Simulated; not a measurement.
in.yaml

```yaml
crystal:
  periodic: [false, false, false]
  atoms:
    - {symbol: B, position_ang: [0.000000, 0.000000, 0.000000]}
    - {symbol: C, position_ang: [0.000000, 0.000000, 1.488912]}
basis:
  gaussian: {orbitals: pcseg-2, point_charges: [{charge: 1.00, position_ang: [3.887, -0.757, -0.007]}]}
total_charge: 1
magnetization: {spin_polarized: false, initial_magnetization: 2}
correlation: {method: ccsd_t, electrons: outside_noble_gas}
scf: {omitted_lower_state_checks: [cluster_reference]}
```

```sh
$ dft run in.yaml --threads 1 --pin off --events-out ev --progress --plain --max-ram 2393MiB
```

The program prints:

```
these checks for a lower state are left out or cut short: cluster_reference
365 factors; integrals over basis functions are off by at most 1.3e-3 eV
mean field evaluation 1: about -1679.8551 eV, gradient 1.8e1 eV
mean field evaluation 2: about -1679.8712 eV, gradient 1.8e1 eV
mean field evaluation 4: about -1681.1966 eV, gradient 1.7e0 eV
mean field evaluation 8: about -1681.2843 eV, gradient 4.8e-1 eV
mean field evaluation 16: about -1681.9593 eV, gradient 1.4e0 eV
mean field evaluation 32: about -1682.1513 eV, gradient 4.1e-4 eV
mean field evaluation 64: about -1674.8383 eV, gradient 8.7e0 eV
mean field evaluation 96: about -1682.1374 eV, gradient 6.4e-1 eV
mean field evaluation 128: about -1682.0582 eV, gradient 1.5e-2 eV
mean field evaluation 160: about -1681.3604 eV, gradient 3.3e-2 eV
...
cycle  10  -4.16485970 eV  change   -4.6e-4 eV  update   3.6e-4
cycle  11  -4.16481755 eV  change    4.2e-5 eV  update   2.4e-4
cycle  12  -4.16481374 eV  change    3.8e-6 eV  update   1.6e-4
cycle  13  -4.16467377 eV  change    1.4e-4 eV  update   1.1e-4
cycle  14  -4.16468170 eV  change   -7.9e-6 eV  update   6.8e-5
cycle  15  -4.16475846 eV  change   -7.7e-5 eV  update   4.2e-5
cycle  16  -4.16476231 eV  change   -3.9e-6 eV  update   2.1e-5
cycle  17  -4.16474246 eV  change    2.0e-5 eV  update   1.2e-5
cycle  18  -4.16472705 eV  change    1.5e-5 eV  update   6.5e-6
cycle  19  -4.16472531 eV  change    1.7e-6 eV  update   3.5e-6
perturbative correction -0.19269560 eV, -0.0070814327 hartree
Total energy: -1686.50874159 eV, -61.9780530968 hartree
Checks for a lower state left out: cluster_reference
```

Ran on 1 thread of AMD EPYC 9R45, shared host: 1.1 s wall, 0.18 GiB peak host memory.
